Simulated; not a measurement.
A geometry optimisation was started from the structure below. SiH4, multiplicity 3.

```xyz
5

Si     0.0288    -0.0363     0.0063
H     -0.1914     1.2188    -0.7971
H     -0.7481     0.1729     1.2753
H      1.4248    -0.2168     0.2721
H     -0.5141    -1.1386    -0.7567
```
Charge 0, spin multiplicity 3.

Question: Does this structure survive relaxation with PBE/def2-TZVP, unrestricted as run, and what comes out?

Answer: After 42 energy evaluations the energy has fallen by 92.8 kcal/mol and it ends as separated H3Si + H (closest contact H2···H3 3.4 Å), SMILES [H].[SiH3]. Against the intended bonding: No longer counted as bonds: Si1–H2 (1.51 → 3.90 Å). The end point (C1): minimum of the loosely bound pieces.

Final geometry:
```xyz
5

Si     0.2367    -0.6619     0.4175
H     -2.0676     2.0319    -1.2101
H      0.2351     0.7367     0.9473
H      1.4158    -1.4314     0.9222
H      0.1800    -0.6754    -1.0769
```

At this level the state lies 91.0 kcal/mol above the end found at multiplicity 1. At the end point <S²> = 2.00. Which piece holds the spin is not read from the run. Distances between the pieces and their soft modes are only loosely converged. Bonds are judged by distance (1.2 times the sum of covalent radii, 1.32 for bridging hydrogen, 1.5 where pieces are held stiffly; atoms across a flat four-ring of two O, N, S or halogen bridges, and doubly bridged s-block atoms, are not joined).
